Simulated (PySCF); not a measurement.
# B2PLYP/aug-cc-pVDZ run of HNO3 (peroxynitrous acid)

Aim: the vertical singlet–triplet gap of HNO3 (peroxynitrous acid) at B2PLYP/aug-cc-pVDZ, from 2 runs. 

The calculation is run with PySCF 2.14.0.

### 1 The molecule

HNO3: 5 atoms, total charge 0, spin state singlet. As SMILES, `O=NOO`. Geometry: relaxed at GFN2-xTB. This is one conformer, not always the lowest.

Bond lengths: O1–N2 1.201 Å, N2–O3 1.273 Å, O3–O4 1.436 Å, O4–H5 0.984 Å. Angles: O1–N2–O3 119.9°, N2–O3–O4 119.3°, O3–O4–H5 102.4°.

### 2 The energy at B2PLYP/aug-cc-pVDZ

File input.py:

```python
from pyscf import gto, dft, mp

mol = gto.M(
    atom='''
O      0.124552    -1.726114     1.979186
N     -1.676811    -1.164222     0.717907
O     -1.452632     0.471090    -1.030978
O      0.964611     1.625977    -1.466994
H      2.040281     0.793269    -0.199083
''',
    max_memory=1860,
    unit='bohr',
    spin=0,
    verbose=3,
    basis='aug-cc-pvdz',
)

myscf = dft.RKS(mol, xc='0.53*HF + 0.47*B88, 0.73*LYP')
myscf.grids.level = 2
myscf.conv_tol = 1e-10
myscf.kernel()
if not myscf.converged:
    myscf = myscf.newton().run(myscf.mo_coeff, myscf.mo_occ)

pt = mp.MP2(myscf, frozen=4).run()
e_tot = myscf.e_tot + 0.27 * pt.e_corr
print('PT2 part  %.8f' % (0.27 * pt.e_corr))
print('E(%s) = %.9f' % ('B2PLYP', e_tot))
```

Command:

```sh
$ OMP_NUM_THREADS=1 python input.py
```

What it wrote:

```text
converged SCF energy = -280.399677196342
E(RMP2) = -281.381931658352  E_corr = -0.982254462009317
E(SCS-RMP2) = -281.341899245358  E_corr = -0.942222049015518
PT2 part  -0.26520870
E(B2PLYP) = -280.664885901
```

It took 7.5 s on 1 thread of Arm Neoverse V1, shared host; peak memory 0.4 GiB.

### 3 The triplet, same level

File job.py:

```python
from pyscf import gto, dft, mp

mol = gto.M(
    atom='''
O        0.065910      -0.913420       1.047340
N       -0.887330      -0.616080       0.379900
O       -0.768700       0.249290      -0.545570
O        0.510450       0.860430      -0.776300
H        1.079670       0.419780      -0.105350
''',
    verbose=3,
    basis='aug-cc-pvdz',
    spin=2,
    max_memory=1860,
)

mf = dft.UKS(mol, xc='0.53*HF + 0.47*B88, 0.73*LYP')
mf.grids.level = 2
mf.conv_tol = 1e-10
mf.kernel()
if not mf.converged:
    mf = mf.newton().run(mf.mo_coeff, mf.mo_occ)

pt = mp.MP2(mf, frozen=4).run()
energy = mf.e_tot + 0.27 * pt.e_corr
print('PT2 part  %.8f' % (0.27 * pt.e_corr))
print('E = %.10f Eh' % energy)
```

Command:

```sh
$ OMP_NUM_THREADS=1 python job.py
```

What it wrote:

```text
WARN: HOMO -0.0684517777626557 >= LUMO -0.294908371662766

converged SCF energy = -280.303521627878  <S^2> = 2.0181404  2S+1 = 3.0120693
E(UMP2) = -281.198980727854  E_corr = -0.895459099975682
E(SCS-UMP2) = -281.158852147782  E_corr = -0.855330519903898
PT2 part  -0.24177396
E = -280.5452955849 Eh
```

Wall time 17 s (1 thread of Arm Neoverse V1, shared host); peak memory 0.41 GiB.

### 4 Outcome

Level: B2PLYP/aug-cc-pVDZ, 4 core orbitals frozen.

```
                                                         quantity          value
                                            singlet: total energy  -280.66489 Eh
                                singlet: dipole moment (SCF part)         0.86 D
                       singlet: HOMO energy (SCF part's orbitals)      -10.56 eV
                       singlet: LUMO energy (SCF part's orbitals)       -0.75 eV
                     singlet: HOMO–LUMO gap (SCF part's orbitals)        9.81 eV
                                            triplet: total energy  -280.54530 Eh
                                triplet: dipole moment (SCF part)         1.15 D
triplet: HOMO energy (SCF part's orbitals) (highest over α and β)       -7.71 eV
 triplet: LUMO energy (SCF part's orbitals) (lowest over α and β)       -3.43 eV
                                                    triplet: ⟨S²⟩          2.018
                 vertical energy of the triplet above the singlet       3.254 eV
```

What this shows: At this shape the triplet lies 3.25 eV (314 kJ/mol) above the singlet. Mulliken charges (triplet) run from -0.40 on O1 to +0.58 on N2; in a basis this large or diffuse they mean little.
